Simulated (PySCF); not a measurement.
**BNH3 (SMILES B[NH]): UCCSD(T)/STO-6G**

What is the vertical ionisation energy of BNH3 at UCCSD(T)/STO-6G? Input form: a Python script.

Program for the calculation: PySCF 2.14.0.

9 further runs of the same task are left out: 9 set aside as unsound or not needed.

**1. Starting point**

BNH3 has 5 atoms, charge 0, and is taken as a doublet. SMILES: `B[NH]`. The shape is that of a PBE0-D4/def2-TZVP optimisation.

Bond lengths: B1–N2 1.329 Å, B1–H3 1.210 Å, B1–H4 1.204 Å, N2–H5 0.999 Å. Angles: B1–N2–H5 163.9°, N2–B1–H3 118.8°, N2–B1–H4 121.2°, H3–B1–H4 119.9°.

**2. A single-point energy at UCCSD(T)/STO-6G**

job.py reads:

```python
from pyscf import gto, cc

mol = gto.Mole()
mol.atom = '''
B     -0.587327    -0.699388    -0.173099
N      1.003823     1.238149    -0.037417
H     -0.783858    -2.092683     1.629889
H     -1.821885    -1.083002    -2.044495
H      2.283545     2.497651     0.546698
'''
mol.max_memory = 1860
mol.spin = 1
mol.basis = 'sto-6g'
mol.charge = 0
mol.unit = 'bohr'
mol.verbose = 3
mol.build()

hf = mol.UHF()
hf.conv_tol = 1e-10
hf.kernel()
if not hf.converged:
    hf = hf.newton().run(hf.mo_coeff, hf.mo_occ)

mycc = cc.CCSD(hf, frozen=2)
mycc.kernel()
e_t = mycc.ccsd_t()
e_tot = mycc.e_tot + e_t
print('E = %.10f Eh' % e_tot)
```

Command:

```bash
OMP_NUM_THREADS=1 python job.py
```

The log of the run:

```text
converged SCF energy = -80.5983369310093  <S^2> = 0.77951693  2S+1 = 2.0293023
E(UCCSD) = -80.70420409445583  E_corr = -0.1058671634464994
UCCSD(T) correction = -0.0024162985740373
E = -80.7066203930 Eh
```

Wall time 0.74 s (1 thread of AMD EPYC 9R14 (Zen 4), shared host); peak memory 0.12 GiB.

**3. The singlet cation**

run.py reads:

```python
from pyscf import gto, scf, cc

molecule = gto.M(
    atom='''
B   -0.310800  -0.370100  -0.091600
N    0.531200   0.655200  -0.019800
H   -0.414800  -1.107400   0.862500
H   -0.964100  -0.573100  -1.081900
H    1.208400   1.321700   0.289300
''',
    max_memory=1860,
    basis='sto-6g',
    charge=1,
    verbose=4,
)

mf = scf.RHF(molecule)
mf.conv_tol = 1e-10
mf.kernel()
if not mf.converged:
    mf = mf.newton().run(mf.mo_coeff, mf.mo_occ)

mycc = cc.CCSD(mf, frozen=2)
mycc.kernel()
e_t = mycc.ccsd_t()
e_final = mycc.e_tot + e_t
print('E(%s) = %.9f' % ('CCSD(T)', e_final))
```

Command:

```bash
OMP_NUM_THREADS=1 python run.py
```

The log of the run:

```text
PySCF version 2.14.0

[INPUT] num. atoms = 5
[INPUT] num. electrons = 14
[INPUT] charge = 1
[INPUT] spin (= nelec alpha-beta = 2S) = 0
[INPUT] symmetry False subgroup None
[INPUT] Mole.unit = angstrom
[INPUT] Symbol           X                Y                Z      unit          X                Y                Z       unit  Magmom
[INPUT]  1 B     -0.310800000000  -0.370100000000  -0.091600000000 AA   -0.587326879515  -0.699387638702  -0.173098913010 Bohr   0.0
[INPUT]  2 N      0.531200000000   0.655200000000  -0.019800000000 AA    1.003822517369   1.238148556815  -0.037416577266 Bohr   0.0
[INPUT]  3 H     -0.414800000000  -1.107400000000   0.862500000000 AA   -0.783858396470  -2.092682710343   1.629888782437 Bohr   0.0
[INPUT]  4 H     -0.964100000000  -0.573100000000  -1.081900000000 AA   -1.821884956693  -1.083002041988  -2.044494694167 Bohr   0.0
[INPUT]  5 H      1.208400000000   1.321700000000   0.289300000000 AA    2.283545048924   2.497651018838   0.546697767837 Bohr   0.0

nuclear repulsion = 27.1481358193673
number of shells = 9
number of NR pGTOs = 78
number of NR cGTOs = 13
basis = sto-6g
ecp = {}

******** <class 'pyscf.scf.hf.RHF'> ********
method = RHF
initial guess = minao
damping factor = 0
level_shift factor = 0
DIIS = <class 'pyscf.scf.diis.CDIIS'>
diis_start_cycle = 1
diis_space = 8
diis_damp = 0
SCF conv_tol = 1e-10
SCF conv_tol_grad = None
SCF max_cycles = 50
direct_scf = True
direct_scf_tol = 1e-13
Set gradient conv threshold to 1e-05
Initial guess from minao.
init E= -80.5950233180757
  HOMO = -0.27049611809694  LUMO = -0.153078591978596  gap/eV = 3.19509
cycle= 1 E= -80.2144030744992  delta_E= 0.381  |g|= 0.246  |ddm|= 2.53
  HOMO = -0.80032152399065  LUMO = -0.309017844309992  gap/eV = 13.36905
cycle= 2 E= -80.2466470692828  delta_E= -0.0322  |g|= 0.0794  |ddm|= 0.392
  HOMO = -0.789819311854324  LUMO = -0.274942954032838  gap/eV = 14.01050
cycle= 3 E= -80.252859256748  delta_E= -0.00621  |g|= 0.0288  |ddm|= 0.184
  HOMO = -0.792903492384708  LUMO = -0.273915943339697  gap/eV = 14.12237
cycle= 4 E= -80.2540917205784  delta_E= -0.00123  |g|= 0.00836  |ddm|= 0.0942
  HOMO = -0.792255613771338  LUMO = -0.271266081385913  gap/eV = 14.17685
cycle= 5 E= -80.2541985532611  delta_E= -0.000107  |g|= 0.00106  |ddm|= 0.0351
  HOMO = -0.792152673954068  LUMO = -0.271554331902053  gap/eV = 14.16620
cycle= 6 E= -80.2541991069909  delta_E= -5.54e-07  |g|= 0.000207  |ddm|= 0.00241
  HOMO = -0.792150486839277  LUMO = -0.271499256599458  gap/eV = 14.16764
cycle= 7 E= -80.2541991400603  delta_E= -3.31e-08  |g|= 5.22e-05  |ddm|= 0.000479
  HOMO = -0.792149164196589  LUMO = -0.271507615885117  gap/eV = 14.16738
cycle= 8 E= -80.2541991418028  delta_E= -1.74e-09  |g|= 8.12e-06  |ddm|= 0.000132
  HOMO = -0.792149074009163  LUMO = -0.271508875057777  gap/eV = 14.16734
cycle= 9 E= -80.2541991418613  delta_E= -5.85e-11  |g|= 2.39e-06  |ddm|= 2.23e-05
  HOMO = -0.792149244834579  LUMO = -0.271508775091841  gap/eV = 14.16735
Extra cycle  E= -80.2541991418684  delta_E= -7.08e-12  |g|= 1.72e-06  |ddm|= 4.58e-06
converged SCF energy = -80.2541991418684

******** <class 'pyscf.cc.ccsd.CCSD'> ********
CC2 = 0
CCSD nocc = 5, nmo = 11
frozen orbitals 2
max_cycle = 50
direct = 0
conv_tol = 1e-07
conv_tol_normt = 1e-05
diis_space = 6
diis_start_cycle = 0
diis_start_energy_diff = 1e+09
Init t2, MP2 energy = -80.3457205839729  E_corr(MP2) -0.0915214421044706
Init E_corr(CCSD) = -0.0915214421066779
cycle = 1  E_corr(CCSD) = -0.106774116969006  dE = -0.0152526749  norm(t1,t2) = 0.080778
cycle = 2  E_corr(CCSD) = -0.117663457046282  dE = -0.0108893401  norm(t1,t2) = 0.0453452
cycle = 3  E_corr(CCSD) = -0.127663225862762  dE = -0.00999976882  norm(t1,t2) = 0.0339978
cycle = 4  E_corr(CCSD) = -0.134271381365002  dE = -0.0066081555  norm(t1,t2) = 0.01608
cycle = 5  E_corr(CCSD) = -0.133412415815197  dE = 0.00085896555  norm(t1,t2) = 0.00441405
cycle = 6  E_corr(CCSD) = -0.133553029078272  dE = -0.000140613263  norm(t1,t2) = 0.00114725
cycle = 7  E_corr(CCSD) = -0.133488382748203  dE = 6.46463301e-05  norm(t1,t2) = 0.000546692
cycle = 8  E_corr(CCSD) = -0.133500836557937  dE = -1.24538097e-05  norm(t1,t2) = 0.000240172
cycle = 9  E_corr(CCSD) = -0.133504536409732  dE = -3.69985179e-06  norm(t1,t2) = 8.78945e-05
cycle = 10  E_corr(CCSD) = -0.133508851993295  dE = -4.31558356e-06  norm(t1,t2) = 3.9272e-05
cycle = 11  E_corr(CCSD) = -0.133509680603354  dE = -8.28610058e-07  norm(t1,t2) = 1.84017e-05
cycle = 12  E_corr(CCSD) = -0.133509394695234  dE = 2.8590812e-07  norm(t1,t2) = 1.09126e-05
cycle = 13  E_corr(CCSD) = -0.133508704604625  dE = 6.90090609e-07  norm(t1,t2) = 5.69838e-06
cycle = 14  E_corr(CCSD) = -0.133508438556047  dE = 2.66048578e-07  norm(t1,t2) = 2.75338e-06
cycle = 15  E_corr(CCSD) = -0.133508489791063  dE = -5.12350153e-08  norm(t1,t2) = 1.40415e-06
CCSD converged
E(CCSD) = -80.38770763165948  E_corr = -0.1335084897910625
CCSD(T) correction = -0.00658710763893147
E(CCSD(T)) = -80.394294739
```

It took 0.62 s on 1 thread of AMD EPYC 9R14 (Zen 4), shared host; peak memory 0.1 GiB.

**4. Summary of results**

At UCCSD(T)/STO-6G, 2 core orbitals frozen:

| quantity | value |
| --- | --- |
| doublet BNH3: total energy | -80.70662 Eh |
| doublet BNH3: dipole moment (Hartree–Fock density) | 1.82 D |
| doublet BNH3: HOMO energy (Hartree–Fock orbitals) (highest over α and β) | -9.69 eV |
| doublet BNH3: LUMO energy (Hartree–Fock orbitals) (lowest over α and β) | 7.05 eV |
| doublet BNH3: correlation energy (2 core orbitals frozen) | -108.3 mEh |
| doublet BNH3: (T) correction | -2.42 mEh |
| doublet BNH3: ⟨S²⟩ of the reference determinant | 0.780 |
| doublet BNH3: T1 diagnostic | 0.029 |
| singlet cation: total energy | -80.39429 Eh |
| singlet cation: HOMO energy (Hartree–Fock orbitals) | -21.56 eV |
| singlet cation: LUMO energy (Hartree–Fock orbitals) | -7.39 eV |
| singlet cation: HOMO–LUMO gap (Hartree–Fock orbitals) | 14.17 eV |
| singlet cation: correlation energy (2 core orbitals frozen) | -140.1 mEh |
| singlet cation: (T) correction | -6.59 mEh |
| singlet cation: T1 diagnostic | 0.065 |
| vertical ionisation energy (to the singlet cation) | 8.499 eV |

**Reading.** Removing an electron at fixed nuclei costs 8.50 eV (820 kJ/mol). Only the singlet of the ionised species was computed; a triplet could lie lower. In a minimal basis such a difference can be off by several eV, whatever the method. Mulliken charges (doublet BNH3) of the mean-field density run from -0.35 on N2 to +0.26 on B1; they depend strongly on the basis. The triples (doublet BNH3) make up 2.2 % of the correlation energy. The T1 diagnostic (singlet cation) of 0.065 is above the customary mark for such species, so a single reference may not serve.
